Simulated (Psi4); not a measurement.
Noncovalent pair: H2O (SMILES O) (first 3 atoms) with CH4 (SMILES C); geometry from B3LYP-D3(BJ)/def2-TZVP, rigid monomers moved along the line of their centres of mass till H3···C4 is 4.94 Å.
(charge 0, multiplicity 1):
```xyz
8

O     -0.118     0.476    -0.550
H      0.712     0.025    -0.363
H     -0.444     0.759     0.311
C      0.039    -0.486     5.063
H      1.047    -0.172     4.794
H     -0.625     0.379     5.063
H     -0.322    -1.227     4.351
H      0.053    -0.921     6.061
```

Level of theory: SAPT0/jun-cc-pV(D+d)Z (Psi4).

### Question
Give the four SAPT terms and the total, and say what mostly holds the pair together.

### Answer
electrostatics -0.1, exchange 0.0, induction 0.0, dispersion -0.1, total -0.3 kJ/mol; the largest attraction is electrostatics.
